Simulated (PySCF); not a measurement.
Telling isomers of C5H8O apart by NMR

PySCF calculation with structure optimised with PBE0-D3(BJ)/def2-SVP, shielding tensors at PBE0/pcSseg-1 (GIAO) and B3LYP/pcJ-1 coupling constants (spin–dipole term left out of most H,H and C,H couplings); a single conformation, non-relativistic Hamiltonian, no solvent model, rapidly exchanging positions averaged.

Chemical shifts δ = σref − σ; ¹H (σref 31.27), ¹³C (σref 184.41) vs TMS, all at this level. Multiplet labels drop J under 1 Hz and among equivalent protons, and merge close values. Unscaled 3J(H,H) run several per cent high. Shifts are as computed. Against solution values, carbons near 30 ppm lie about +2 ppm off and those near 130 ppm about +5 ppm. Of 1211 compounds with measured shifts, 218 miss one by over three times the rms of a fit or turn the order of signals round; such compounds aren't used in these exercises. OH and NH positions are gas-phase values without hydrogen bonding to other molecules.

(1) Tabulate the signals of `C#CC(C)(C)O`, `C=C=CCOC` and their relative energies.

(2) What is the quickest way to tell C#CC(C)(C)O from C=C=CCOC?

Results:

(1) 
```tsv
SMILES	carbon types	δC	δH	E rel. (kcal/mol)
C#CC(C)(C)O	2×C 1×CH 2×CH3	92.2, 77.1, 64.1, 32.9	2.29 (s, 1H), 1.41 (s, 6H), 0.37 (br s, 1H)	0.0
C=C=CCOC	1×C 1×CH 2×CH2 1×CH3	222.2, 95.5, 79.9, 73.8, 59.1	5.51 (quint, 1H), 4.97 (dt, 2H), 3.71 (dt, 2H), 3.28 (s, 3H)	8.9
```

Energies are electronic energies at PBE0/pcSseg-1 on these geometries, without zero-point or thermal terms, each for the one conformer computed, which needn't be the lowest.

(2) Count the carbon signals: 4 against 5. The first has an alkyne carbon (C) at 92.2 ppm, the second a central carbon of an allene (C) at 222.2 ppm. In the proton spectra the most deshielded non-exchanging signals are 2.29 (s, 1H) and 5.51 (quint, J = 8.5 Hz, 1H).

Wall time of the runs with 14 atoms in the input: PBE0/pcSseg-1 NMR shielding (2 runs), 14 to 16 s each; B3LYP/pcJ-1 indirect spin-spin coupling (2 runs), 26 to 36 s each. They ran on one thread of Arm Neoverse V2 (where recorded). The times give a sense of scale, and aren't a controlled comparison. Some hosts were shared, so the times are rough.
